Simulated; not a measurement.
Pulling on the F1–F2 bond in F2 (multiplicity 1 held). Energies count from the point at 1.396 Å.


Restricted levels (R-, RO-) in cc, def2 and unpolarised 6-31G sets keep to the state of the molecule at rest. U- levels take the lowest unrestricted solution at each point, which mixes spins at long bonds. Active spaces are followed from rest. Levels need not reach the same state.

Cores are frozen in the correlated methods.

The values were computed with Gaussian orbitals. Each number belongs to the level named beside it.

One of these levels gives 106.7 kJ/mol for the energy at R = 5.586 Å. Which?
A) R-CCSD(T)/cc-pVDZ
B) R-HF/cc-pVDZ
C) CASSCF(14,8)/cc-pVDZ
D) U-CCSD(T)/cc-pVDZ

D, U-CCSD(T)/cc-pVDZ. The others give 912.5 (R-HF/cc-pVDZ), 11.8 (R-CCSD(T)/cc-pVDZ), 54.2 (CASSCF(14,8)/cc-pVDZ). At this distance the R-CCSD(T) curve has turned over and fallen far too low, which is a failure of coupled cluster on a closed-shell reference and not the bond's true energy.

Doubts at one or more of the structures used: a restricted determinant that unrestricted orbitals would lower (R-HF/cc-pVDZ, R-CCSD(T)/cc-pVDZ); other coupled-cluster roots lie near (R-CCSD(T)/cc-pVDZ); a spin-contaminated determinant (U-CCSD(T)/cc-pVDZ); T1 above 0.05 (U-CCSD(T)/cc-pVDZ).
